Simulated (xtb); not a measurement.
xtb input (GFN2-xTB):

```bash
xtb mol.xyz --gfn 2 --sp --chrg 1 --uhf 1
```
mol.xyz:
```
12

C     -0.02836015     1.41842046    -0.00724427
C      1.19433491     0.68644435    -0.00472030
C      1.21136309    -0.73848915     0.00256876
C      0.02836015    -1.41842046     0.00724427
C     -1.19433491    -0.68644435     0.00472030
C     -1.21136309     0.73848915    -0.00256876
H     -0.00015783     2.49931632    -0.01281479
H      2.13358328     1.22627764    -0.00843243
H      2.15954719    -1.25820662     0.00428037
H      0.00015783    -2.49931632     0.01281479
H     -2.13358328    -1.22627764     0.00843243
H     -2.15954719     1.25820662    -0.00428037
```

End of the output:

```
 q only:        4.884       0.169       4.687      -0.015      -0.073      -9.570
  q+dip:        6.874       0.491       6.301      -0.023      -0.100     -13.175
   full:        4.871       0.373       4.436      -0.016      -0.071      -9.307

           -------------------------------------------------
Note: The following floating-point exceptions are signalling: IEEE_UNDERFLOW_FLAG IEEE_DENORMAL
normal termination of xtb
          | TOTAL ENERGY              -15.356303594628 Eh   |
          | GRADIENT NORM               0.033981250276 Eh/α |
          | HOMO-LUMO GAP               4.396854136704 eV   |
           -------------------------------------------------

------------------------------------------------------------------------
------------------------------------------------------------------------
 total:
 SCF:
```
